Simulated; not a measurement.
Ideal-gas functions of C₂H₂FNS (`FC1=NCS1`) at 800 K and 1 bar, from a frequency run at PBE0-D4/def2-TZVP.

Molar mass 91.11 g/mol, point group Cs (symmetry number 1), electronic degeneracy 1, moments of inertia 66.183, 116.21, 179.103 u Å². Harmonic wavenumbers (cm⁻¹, unscaled): 287, 386, 568, 605, 763, 776, 912, 1050, 1114, 1166, 1312, 1458, 1727, 3106, 3179.

Use S(trans) = R[1.5 ln M + 2.5 ln T − 1.1517]; rotational temperatures θ = 24.2544 K / I; S(rot) = R[ln(√π/σ · √(T³/θAθBθC)) + 1.5]; for each mode x = 1.438777 ν̃/T, S = R[x/(eˣ − 1) − ln(1 − e⁻ˣ)] and H = RT x/(eˣ − 1); 1 cm⁻¹ = 0.0119627 kJ/mol; R = 8.31446 J/(mol·K).

**Question.** By hand: the entropy, in J/(mol·K).

**Answer.** Translation 185.6. Rotation: θ = 0.3665, 0.2087, 0.1354 K, giving 119.6. Vibration, mode by mode: 13.90, 11.51, 8.49, 8.01, 6.31, 6.19, 5.07, 4.16, 3.80, 3.53, 2.87, 2.33, 1.59, 0.21, 0.18, in all 78.2. Electronic 0.0. Sum 383.4 J/(mol·K).

**Question.** By hand: H − E and G − E in kJ/mol, counted from the electronic energy.

**Answer.** Zero-point energy ½ × 18409 × 0.0119627 = 110.1; thermal vibration 36.5; translation, rotation and pV give 4 RT = 26.6. H − E = 173.2 kJ/mol, and G − E = 173.2 − 800 × 383.4/1000 = -133.5 kJ/mol.

Vibration gives 20 % of the entropy.

Wall-clock times of runs on this molecule (7 atoms): PBE0-D4/def2-TZVP relaxation, 22 s; PBE0-D4/def2-TZVP vibrational analysis, 1.9 min. They ran on 2 threads of Arm Neoverse V1. The hosts were shared with other jobs. The program was a development build.
